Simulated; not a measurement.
Input for the program: R-revPBE/def2-TZVPPD on CH3Cl (SMILES CCl). Files ending in .json are basis or fitting sets from the Basis Set Exchange.

Input:
```yaml
crystal:
  periodic: [false, false, false]
  atoms:
    - {symbol: C, position_ang: [0.97991207, 0.48506851, -0.20187749]}
    - {symbol: Cl, position_ang: [1.16564603, -1.25024077, 0.23434280]}
    - {symbol: H, position_ang: [0.16697988, 0.56429505, -0.91666942]}
    - {symbol: H, position_ang: [0.75548025, 1.03590559, 0.70651581]}
    - {symbol: H, position_ang: [1.91430297, 0.82080869, -0.64034747]}
basis:
  gaussian:
    orbitals: def2-TZVPPD.json
hamiltonian:
  xc: {name: revPBE}
scf: {lower_state_search: off}
```

The head of its log:

```
WARN dft: RAYON_NUM_THREADS=1 ignored (pool sized by the plan → 1); use --threads N
Functional definition: revPBE
these checks for a lower state are left out or cut short: stability, starts, cluster_reference, orbital_swaps, neighbouring_geometries, increment
integrals: 0.04 GiB planned
675 factors; their error is unknown
mean field: 0.37 GiB planned
mean field evaluation 1: about -13601.3534 eV, gradient 4.9e1 eV
mean field evaluation 2: about -13592.3610 eV, gradient 7.2e1 eV
```

What total energy does the run end on?

-500.0452 hartree.
